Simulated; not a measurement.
**Nudged elastic band run: CH$_{5}$BCl**

input.yaml

```yaml
crystal:
  periodic: [false, false, false]
  atoms:
    - { symbol: B, position_ang: [0.173966, 0.004731, 0.453088] }
    - { symbol: H, position_ang: [-0.246921, -1.142301, 0.860695] }
    - { symbol: C, position_ang: [1.40052, 0.047945, -0.526182] }
    - { symbol: H, position_ang: [1.393482, -0.781274, -1.251229] }
    - { symbol: H, position_ang: [1.420029, 0.995676, -1.093541] }
    - { symbol: H, position_ang: [2.353447, 0.005263, 0.030979] }
    - { symbol: H, position_ang: [-0.969961, -0.361858, -0.01181] }
    - { symbol: Cl, position_ang: [-0.049962, 1.23172, 1.737202] }
magnetization:
  spin_polarized: true
  initial_magnetization: 1
basis:
  gaussian: { orbitals: def2-SVP }
hamiltonian:
  xc: b3lyp
  dispersion: d4
neb:
  order_check: false
  images: 9
  f_tol: 0.05
  max_iterations: 60
  final_atoms:
    - { symbol: B, position_ang: [0.17825495, -0.0261769, 0.45814492] }
    - { symbol: H, position_ang: [-0.79561834, 0.79260409, 0.25168135] }
    - { symbol: C, position_ang: [1.40832339, 0.01594145, -0.51909378] }
    - { symbol: H, position_ang: [2.01129927, -0.90647156, -0.44172343] }
    - { symbol: H, position_ang: [1.1134287, 0.14270646, -1.57282944] }
    - { symbol: H, position_ang: [2.08740828, 0.84724573, -0.25634941] }
    - { symbol: H, position_ang: [-0.91487314, -0.58002024, 0.06186519] }
    - { symbol: Cl, position_ang: [0.38637689, -0.28592702, 2.21750661] }
  initial_path:
    images:
      - { positions_ang: [[0.173966, 0.004731, 0.453088], [-0.246921, -1.142301, 0.860695], [1.40052, 0.047945, -0.526182], [1.393482, -0.781274, -1.251229], [1.420029, 0.995676, -1.093541], [2.353447, 0.005263, 0.030979], [-0.969961, -0.361858, -0.01181], [-0.049962, 1.23172, 1.737202]] }
      - { positions_ang: [[0.13983468, 0.00306538, 0.35313181], [-0.21658805, -0.89923829, 0.96613313], [1.40849965, 0.0300447, -0.57073553], [1.47089582, -0.84386507, -1.16902486], [1.41028457, 0.87919464, -1.22664889], [2.3163341, 0.11017415, -0.0023056], [-0.97277819, -0.2972212, -0.15142932], [-0.08188259, 1.01774769, 2.00008127]] }
      - { positions_ang: [[0.10570335, 0.00139977, 0.25317562], [-0.18625509, -0.65617558, 1.07157126], [1.41647931, 0.01214441, -0.61528906], [1.54830964, -0.90645614, -1.08682073], [1.40054015, 0.76271328, -1.35975678], [2.27922119, 0.21508529, -0.0355902], [-0.97559537, -0.2325844, -0.29104865], [-0.11380318, 0.80377538, 2.26296054]] }
      - { positions_ang: [[0.07157203, -0.00026585, 0.15321943], [-0.15592214, -0.41311287, 1.17700939], [1.42445896, -0.00575589, -0.65984259], [1.62572346, -0.96904721, -1.00461659], [1.39079572, 0.64623191, -1.49286467], [2.24210829, 0.31999644, -0.0688748], [-0.97841256, -0.1679476, -0.43066797], [-0.14572377, 0.58980307, 2.52583981]] }
      - { positions_ang: [[0.0374407, -0.00193147, 0.05326323], [-0.12558918, -0.17005016, 1.28244752], [1.43243862, -0.02365619, -0.70439612], [1.70313729, -1.03163828, -0.92241245], [1.3810513, 0.52975055, -1.62597256], [2.20499538, 0.42490758, -0.10215939], [-0.98122975, -0.1033108, -0.5702873], [-0.17764436, 0.37583076, 2.78871908]] }
      - { positions_ang: [[0.00330938, -0.00359708, -0.04669296], [-0.09525623, 0.07301255, 1.38788565], [1.44041827, -0.04155649, -0.74894966], [1.78055111, -1.09422935, -0.84020831], [1.37130687, 0.41326919, -1.75908045], [2.16788248, 0.52981873, -0.13544399], [-0.98404694, -0.038674, -0.70990662], [-0.20956495, 0.16185845, 3.05159835]] }
      - { positions_ang: [[0.03829849, -0.00811305, 0.05427462], [-0.23532865, 0.21693086, 1.16064479], [1.4339993, -0.0300569, -0.70297848], [1.82670074, -1.05667779, -0.76051134], [1.31973124, 0.35915664, -1.72183025], [2.15178764, 0.59330413, -0.15962508], [-0.97021218, -0.14694325, -0.55555226], [-0.09037658, 0.07230135, 2.88478]] }
      - { positions_ang: [[0.07328761, -0.01262901, 0.15524219], [-0.37540107, 0.36084917, 0.93340393], [1.42758032, -0.01855731, -0.65700731], [1.87285037, -1.01912623, -0.68081436], [1.2681556, 0.3050441, -1.68458005], [2.1356928, 0.65678953, -0.18380616], [-0.95637742, -0.25521249, -0.4011979], [0.02881179, -0.01725574, 2.71796165]] }
      - { positions_ang: [[0.10827672, -0.01714497, 0.25620977], [-0.5154735, 0.50476748, 0.70616307], [1.42116134, -0.00705772, -0.61103613], [1.91900001, -0.98157468, -0.60111739], [1.21657997, 0.25093155, -1.64732984], [2.11959796, 0.72027493, -0.20798725], [-0.94254266, -0.36348174, -0.24684354], [0.14800015, -0.10681284, 2.5511433]] }
      - { positions_ang: [[0.14326584, -0.02166094, 0.35717734], [-0.65554592, 0.64868578, 0.47892221], [1.41474237, 0.00444186, -0.56506496], [1.96514964, -0.94402312, -0.52142041], [1.16500433, 0.196819, -1.61007964], [2.10350312, 0.78376033, -0.23216833], [-0.9287079, -0.47175099, -0.09248917], [0.26718852, -0.19636993, 2.38432496]] }
      - { positions_ang: [[0.17825495, -0.0261769, 0.45814492], [-0.79561834, 0.79260409, 0.25168135], [1.40832339, 0.01594145, -0.51909378], [2.01129927, -0.90647156, -0.44172343], [1.1134287, 0.14270646, -1.57282944], [2.08740828, 0.84724573, -0.25634941], [-0.91487314, -0.58002024, 0.06186519], [0.38637689, -0.28592702, 2.21750661]] }
```

Command:

```bash
$ dft run input.yaml --threads 2 --pin off --max-ram 3072MiB --backend cpu --events-out ev --progress --plain --runs-dir out
```

Output, in part (warnings, iteration lines, the closing report on the highest movable image, with atoms numbered from 0):

```
NEB end point (image 0): max|allowed force component| = 2.115e-3 eV/Å (the criterion of neb.relax_end_points is 1.000e-2)
NEB end point (image 10): max|allowed force component| = 2.840e-2 eV/Å (the criterion of neb.relax_end_points is 1.000e-2)
NEB iter   1: max|band force component| = 9.128e0 eV/Å  barrier→ = 3.0533 eV  barrier← = 3.0527 eV  Δτ_max = 0.1962 Å  (347 SCF iters)
NEB iter   2: max|band force component| = 2.956e0 eV/Å  barrier→ = 1.3588 eV  barrier← = 1.3582 eV  Δτ_max = 0.1601 Å  (304 SCF iters)
NEB iter   3: max|band force component| = 1.737e0 eV/Å  barrier→ = 1.0750 eV  barrier← = 1.0744 eV  Δτ_max = 0.1802 Å  (302 SCF iters)
NEB iter   4: max|band force component| = 9.278e-1 eV/Å  barrier→ = 1.0606 eV  barrier← = 1.0600 eV  Δτ_max = 0.0845 Å  (302 SCF iters)
NEB iter   5: max|band force component| = 3.978e-1 eV/Å  barrier→ = 1.0461 eV  barrier← = 1.0455 eV  CI = image 5  Δτ_max = 0.1606 Å  (300 SCF iters)
NEB iter   6: max|band force component| = 2.838e-1 eV/Å  barrier→ = 1.0530 eV  barrier← = 1.0524 eV  CI = image 5  Δτ_max = 0.0640 Å  (297 SCF iters)
NEB iter   7: max|band force component| = 1.785e-1 eV/Å  barrier→ = 1.0507 eV  barrier← = 1.0501 eV  CI = image 5  Δτ_max = 0.1177 Å  (296 SCF iters)
NEB iter   8: max|band force component| = 2.730e-1 eV/Å  barrier→ = 1.0487 eV  barrier← = 1.0481 eV  CI = image 5  Δτ_max = 0.0572 Å  (295 SCF iters)
NEB iter   9: max|band force component| = 1.647e-1 eV/Å  barrier→ = 1.0472 eV  barrier← = 1.0466 eV  CI = image 5  Δτ_max = 0.0585 Å  (295 SCF iters)
NEB iter  10: max|band force component| = 1.537e-1 eV/Å  barrier→ = 1.0465 eV  barrier← = 1.0459 eV  CI = image 5  Δτ_max = 0.0585 Å  (274 SCF iters)
NEB iter  11: max|band force component| = 1.033e-1 eV/Å  barrier→ = 1.0459 eV  barrier← = 1.0453 eV  CI = image 5  Δτ_max = 0.0585 Å  (278 SCF iters)
NEB iter  12: max|band force component| = 6.703e-2 eV/Å  barrier→ = 1.0456 eV  barrier← = 1.0450 eV  CI = image 5  Δτ_max = 0.0585 Å  (259 SCF iters)
NEB iter  13: max|band force component| = 3.985e-2 eV/Å  barrier→ = 1.0454 eV  barrier← = 1.0448 eV  CI = image 5  Δτ_max = 0.0140 Å  (278 SCF iters)
NEB iter  14: max|band force component| = 3.985e-2 eV/Å  barrier→ = 1.0453 eV  barrier← = 1.0447 eV  CI = image 5  Δτ_max = 0.0000 Å  (318 SCF iters)
Total energy: -14311.00663043 eV, -525.9197933195 hartree
Atom 0 at    -0.049831     0.001036    -0.110836 Å, force    -0.003478    -0.003853     0.001992 eV/Å
Atom 1 at    -0.223935     0.042757     1.159282 Å, force     0.001585     0.000487     0.000082 eV/Å
Atom 2 at     1.391047     0.032921    -0.650997 Å, force    -0.001042     0.005499    -0.008990 eV/Å
Atom 3 at     1.688330    -1.039564    -0.669166 Å, force     0.000617    -0.003807     0.005501 eV/Å
Atom 4 at     1.479391     0.397205    -1.686972 Å, force     0.000163     0.000116     0.001000 eV/Å
Atom 5 at     2.112540     0.538002     0.008300 Å, force     0.002353     0.000698     0.000973 eV/Å
Atom 6 at    -1.073489    -0.124083    -0.735292 Å, force     0.000246     0.002010    -0.000537 eV/Å
Atom 7 at     0.150548     0.151629     2.884884 Å, force    -0.000444    -0.001151    -0.000020 eV/Å
Dipole moment:     0.141271    -0.054731    -0.598636 e Å
```

It converged. The band force fell under the threshold earlier too, but the program's further tests of the path sent the band on. A vibrational analysis at the climbing image gives one clearly imaginary mode, 273i cm⁻¹: a first-order saddle point.

Final band:

| image | path coordinate (Å) | energy (kJ/mol) |
| --- | --- | --- |
| 0 | 0.00 | 0.0 |
| 1 | 0.67 | 2.0 |
| 2 | 1.35 | 20.0 |
| 3 | 2.01 | 67.6 |
| 4 | 2.68 | 94.3 |
| 5 | 3.35 | 100.9 |
| 6 | 3.82 | 97.0 |
| 7 | 4.30 | 85.0 |
| 8 | 4.78 | 52.0 |
| 9 | 5.25 | 19.8 |
| 10 | 5.73 | 0.1 |

Time of the run: 6.3 min on 2 threads of Arm Neoverse N1 (shared host), peak memory 0.18 GiB.
